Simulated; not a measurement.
Input file:

```yaml
crystal:
  periodic: [false, false, false]
  atoms:
    - {symbol: Si, position_ang: [0.000000, 0.000000, 0.589045]}
    - {symbol: B, position_ang: [0.000000, 0.000000, -2.693955]}
    - {symbol: H, position_ang: [0.000000, 0.000000, 2.104910]}
basis:
  gaussian: {orbitals: cc-pVDZ}
magnetization: {spin_polarized: false}
correlation: {method: ccsdt_q, electrons: outside_noble_gas}
```

```sh
$ dft run in.yaml --threads 1 --pin off --events-out ev --progress --plain --max-ram 2393MiB
```

Question: Roughly how long does this take on 1 thread of Arm Neoverse V1, shared host, and how much host memory?

Answer: 9 s wall and 0.15 GiB.

```
660 factors; integrals over basis functions are off by at most 2.3e-7 eV
mean field evaluation 1: about -8538.5186 eV, gradient 1.3e1 eV
mean field evaluation 2: about -8538.5196 eV, gradient 1.3e1 eV
mean field evaluation 4: about -8540.6016 eV, gradient 2.9e0 eV
mean field evaluation 8: about -8540.7259 eV, gradient 8.6e-2 eV
mean field evaluation 16: about -8540.6007 eV, gradient 2.9e0 eV
mean field evaluation 32: about -8532.7789 eV, gradient 4.9e-6 eV
mean field evaluation 64: about -8540.7254 eV, gradient 2.5e-6 eV
mean field evaluation 96: about -8539.0371 eV, gradient 5.4e-2 eV
mean field evaluation 128: about -8530.8369 eV, gradient 1.1e-1 eV
mean field evaluation 160: about -8525.1840 eV, gradient 2.1e1 eV
...
cycle  25  -6.71271420 eV  change    1.1e-4 eV  update   4.0e-5
cycle  26  -6.71270540 eV  change    8.8e-6 eV  update   1.2e-5
cycle  27  -6.71271264 eV  change   -7.2e-6 eV  update   7.4e-6
cycle  28  -6.71272002 eV  change   -7.4e-6 eV  update   5.3e-6
cycle  29  -6.71273193 eV  change   -1.2e-5 eV  update   4.1e-6
cycle  30  -6.71273468 eV  change   -2.8e-6 eV  update   2.8e-6
cycle  31  -6.71273467 eV  change    1.5e-8 eV  update   1.6e-6
cycle  32  -6.71273446 eV  change    2.1e-7 eV  update   9.4e-7
cycle  33  -6.71273436 eV  change    1.0e-7 eV  update   6.7e-7
cycle  34  -6.71273411 eV  change    2.4e-7 eV  update   5.1e-7
perturbative correction -0.04593278 eV, -0.0016879985 hartree
WARN: these amplitudes may be one of several solutions (largest doubles amplitude 0.73, level shift 3.55 eV)
Total energy: -8547.48408382 eV, -314.1142463875 hartree
```
